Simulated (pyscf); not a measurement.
## Routes from H₂S + H₂C=CH₂

Candidate steps break at most two bonds and form at most two. Each was searched with GFN2-xTB (tblite) first. PySCF, gas phase, ωB97X-D3(BJ)/def2-SVP geometries. Energies: ωB97M-D3(BJ)/def2-TZVP, kcal/mol, from the separated reactants, singlet surface; ΔG‡ with ideal gas, 1 atm, RRHO with modes under 100 cm⁻¹ raised to 100, one conformer, R ln 2 for chiral ones without a mode under 150 cm⁻¹.

| products | type | ΔE‡ | ΔE | ΔG‡ 298 K | ΔG‡ 900 K | ν‡ (cm⁻¹) |
|---|---|---|---|---|---|---|
| H₃C–CH₂–SH | addition across a multiple bond or ene-type step | 50.8 | -23.9 | 59.9 | 79.7 | 1331i |
| H₂S + H₂C=CH₂ | four-centre exchange | 72.8 | 0.0 | 80.8 | 99.3 | 808i |
| H₂C=CH–SH + H₂ | four-centre exchange | 102.5 | +14.2 | 107.9 | 125.3 | 2029i |

Row 1: On the product side the descent ends in a point that may be a rotor saddle (no frequency run), 3.6 kcal/mol over the lowest minimum found and 74.6 kcal/mol under the saddle at ωB97X-D3(BJ)/def2-TZVP. 

Candidates for which no direct saddle was found, with how the search ended (this doesn't prove that none exists):
- H₃C–SH + CH₂: saddle search did not converge

Plain bond fissions and candidates not yet searched are not listed, and one of them may be faster. Each barrier is that of the saddle found; lower ones may exist. One closed-shell reference is unstable to symmetry breaking; treat the single-reference values with care.
